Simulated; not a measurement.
Input file:

```yaml
crystal:
  periodic: [false, false, false]
  atoms:
    - {symbol: Ga, position_ang: [0.000000, 0.008034, 1.094964]}
    - {symbol: P, position_ang: [0.000000, 0.147884, -2.166826]}
    - {symbol: O, position_ang: [0.000000, -0.420759, -0.666983]}
    - {symbol: H, position_ang: [0.000000, 1.578648, 1.430522]}
basis:
  gaussian: {orbitals: STO-3G}
magnetization: {spin_polarized: false, initial_magnetization: 3}
correlation: {active_space: {ras: {orbitals: [6, 3, 4], electrons: 15, max_holes: 2, max_particles: 2}, fixed_orbitals: true}}
scf: {lower_state_search: light}
```

```sh
$ dft run in.yaml --threads 1 --pin off --events-out ev --progress --plain --max-ram 2393MiB
```

Log:

```
360 factors; integrals over basis functions are off by at most 6.9e-5 eV
mean field evaluation 1: about -62915.6609 eV, gradient 1.8e1 eV
mean field evaluation 2: about -62915.7189 eV, gradient 1.8e1 eV
mean field evaluation 4: about -62918.6133 eV, gradient 7.1e0 eV
mean field evaluation 8: about -62919.9731 eV, gradient 6.3e0 eV
mean field evaluation 16: about -62920.3016 eV, gradient 6.5e-2 eV
mean field evaluation 32: about -62920.2970 eV, gradient 4.1e-2 eV
mean field evaluation 64: about -62916.4250 eV, gradient 6.1e0 eV
mean field evaluation 96: about -62919.7047 eV, gradient 4.7e0 eV
mean field -62920.30193692 eV, -2312.2784472693 hartree, gradient 1.4e-6 eV, S^2 3.750000; 9 other end points of the search recorded, 0 dependent functions left out
reference -62920.30193692 eV, -2312.2784472693 hartree; 29, 26 occupied and 4, 7 virtual orbitals, 360 factors
state -62923.18699925 eV, -2312.3844713544 hartree
Total energy: -62923.18699925 eV, -2312.3844713544 hartree
```

Ran on 1 thread of Arm Neoverse V2, shared host: 1.9 s wall, 0.2 GiB peak host memory.
